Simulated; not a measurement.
Born–Oppenheimer molecular dynamics of ClHSi (3 atoms, charge 0, multiplicity 1). It starts from a relaxed structure.

Level of theory: RHF/def2-TZVP.

* ensemble: NVE (velocity Verlet)
* time step: 1 fs
* steps asked: 250
* starting velocities drawn for: 300 K
* masses: H 2.014 u
* seed: 510045

Frames 1 fs apart, positions in Å, forces in eV/Å.

Velocities at 100.0 fs (Å/ps):

```
Si -0.90 -0.86 -0.58
Cl 0.59 -0.08 0.32
H 2.22 13.30 2.51
```

```xyz
3
Properties=species:S:1:pos:R:3:forces:R:3 time_fs=100.0 energy_less_start_eV=0.016 T=180
Si -0.548 0.533 -0.253 0.16 0.77 0.16
Cl 1.280 0.338 0.741 -0.11 -0.03 -0.06
H -0.751 -0.898 -0.502 -0.06 -0.74 -0.10
3
Properties=species:S:1:pos:R:3:forces:R:3 time_fs=101.0 energy_less_start_eV=0.027 T=93
Si -0.549 0.532 -0.253 0.21 1.02 0.22
Cl 1.281 0.338 0.742 -0.12 -0.03 -0.07
H -0.749 -0.887 -0.500 -0.09 -1.00 -0.15
3
Properties=species:S:1:pos:R:3:forces:R:3 time_fs=102.0 energy_less_start_eV=0.036 T=29
Si -0.550 0.532 -0.254 0.25 1.18 0.25
Cl 1.282 0.337 0.742 -0.14 -0.02 -0.08
H -0.747 -0.880 -0.499 -0.11 -1.15 -0.17
3
Properties=species:S:1:pos:R:3:forces:R:3 time_fs=103.0 energy_less_start_eV=0.038 T=14
Si -0.551 0.532 -0.254 0.28 1.21 0.27
Cl 1.282 0.337 0.742 -0.16 -0.02 -0.09
H -0.746 -0.879 -0.498 -0.12 -1.19 -0.18
3
Properties=species:S:1:pos:R:3:forces:R:3 time_fs=104.0 energy_less_start_eV=0.033 T=53
Si -0.551 0.532 -0.254 0.28 1.10 0.26
Cl 1.282 0.337 0.742 -0.17 -0.01 -0.10
H -0.745 -0.883 -0.498 -0.11 -1.09 -0.17
3
Properties=species:S:1:pos:R:3:forces:R:3 time_fs=105.0 energy_less_start_eV=0.022 T=130
Si -0.552 0.533 -0.254 0.28 0.88 0.24
Cl 1.283 0.337 0.743 -0.19 0.00 -0.11
H -0.745 -0.893 -0.499 -0.09 -0.88 -0.13
3
Properties=species:S:1:pos:R:3:forces:R:3 time_fs=106.0 energy_less_start_eV=0.012 T=212
Si -0.552 0.534 -0.255 0.26 0.58 0.20
Cl 1.283 0.337 0.743 -0.20 0.01 -0.11
H -0.746 -0.907 -0.501 -0.06 -0.58 -0.09
3
Properties=species:S:1:pos:R:3:forces:R:3 time_fs=107.0 energy_less_start_eV=0.004 T=269
Si -0.552 0.535 -0.255 0.24 0.24 0.16
Cl 1.284 0.337 0.743 -0.22 0.02 -0.12
H -0.746 -0.923 -0.503 -0.02 -0.26 -0.04
3
Properties=species:S:1:pos:R:3:forces:R:3 time_fs=108.0 energy_less_start_eV=0.002 T=282
Si -0.553 0.537 -0.255 0.22 -0.09 0.11
Cl 1.284 0.337 0.743 -0.23 0.03 -0.13
H -0.747 -0.941 -0.505 0.01 0.07 0.01
3
Properties=species:S:1:pos:R:3:forces:R:3 time_fs=109.0 energy_less_start_eV=0.007 T=249
Si -0.553 0.538 -0.255 0.20 -0.39 0.08
Cl 1.284 0.337 0.743 -0.24 0.04 -0.13
H -0.748 -0.959 -0.507 0.04 0.36 0.05
3
Properties=species:S:1:pos:R:3:forces:R:3 time_fs=110.0 energy_less_start_eV=0.015 T=185
Si -0.553 0.539 -0.255 0.19 -0.65 0.04
Cl 1.284 0.337 0.743 -0.25 0.04 -0.13
H -0.748 -0.975 -0.509 0.06 0.60 0.09
3
Properties=species:S:1:pos:R:3:forces:R:3 time_fs=111.0 energy_less_start_eV=0.025 T=109
Si -0.553 0.540 -0.254 0.18 -0.84 0.02
Cl 1.284 0.337 0.743 -0.26 0.05 -0.14
H -0.749 -0.988 -0.510 0.07 0.79 0.12
```

Of the whole run (250 fs, mean temperature of the second half 152 K): The conserved energy stayed within 0.28 meV per atom of its start (net change 0.027 meV per atom), so the integration is sound. The temperature averaged 0.51 of the 300 K drawn at the start: a run that starts near a minimum puts about half its kinetic energy into the potential. A run of 0.25 ps of so small a system gives no equilibrium averages.

Run time: 2.1 min on 1 thread of Arm Neoverse V1 (shared host), peak memory 0.11 GiB.
